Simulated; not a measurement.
A single point on C3H5FO, SMILES `C=C(F)OC`.

```yaml
crystal:
  periodic: [false, false, false]
  atoms:
    - {symbol: C, position_ang: [-0.932597, 0.307468, -1.626831]}
    - {symbol: C, position_ang: [-0.330869, -0.292090, -0.614586]}
    - {symbol: F, position_ang: [-0.833867, -1.405455, -0.065542]}
    - {symbol: O, position_ang: [0.823162, 0.078926, -0.071261]}
    - {symbol: C, position_ang: [0.895935, 0.041057, 1.350317]}
    - {symbol: H, position_ang: [-0.516434, 1.219079, -2.026439]}
    - {symbol: H, position_ang: [-1.816102, -0.128638, -2.066749]}
    - {symbol: H, position_ang: [1.875698, 0.436948, 1.608201]}
    - {symbol: H, position_ang: [0.800827, -0.979012, 1.724653]}
    - {symbol: H, position_ang: [0.117447, 0.670517, 1.791235]}
basis:
  gaussian: {orbitals: def2-TZVPP}
hamiltonian: {xc: pbe}
correlation: {method: rpa}
```

```sh
$ dft run in.yaml --threads 4 --pin off --events-out ev --progress --plain --max-ram 10444MiB
```

Shortened log:

```
Functional definition: PBE
1380 factors; integrals over basis functions are off by at most 1.0e-3 eV
mean field evaluation 1: about -7938.2551 eV, gradient 7.3e1 eV
mean field evaluation 2: about -7938.2505 eV, gradient 7.3e1 eV
mean field evaluation 4: about -7948.4245 eV, gradient 2.6e1 eV
mean field evaluation 8: about -7949.7569 eV, gradient 3.5e-1 eV
mean field evaluation 16: about -7949.7567 eV, gradient 5.0e-5 eV
mean field -7949.75669594 eV, -292.1481700370 hartree, gradient 6.1e-6 eV, S^2 0.000000; 0 other end points of the search recorded, 0 dependent functions left out
5 core orbitals not correlated: weight in the atoms' cores, before any rotation towards them, 1.000 or more for the frozen orbitals, at most 0.000 for the correlated occupied ones
reference -7914.21845955 eV, -290.8421639386 hartree; 15, 15 occupied and 205, 205 virtual orbitals, 1380 factors
Total energy: -7956.09762471 eV, -292.3811948714 hartree
```

Run time 3.4 s (4 threads of an Intel Xeon Platinum 8259CL on a shared host); peak host memory 0.5 GiB.
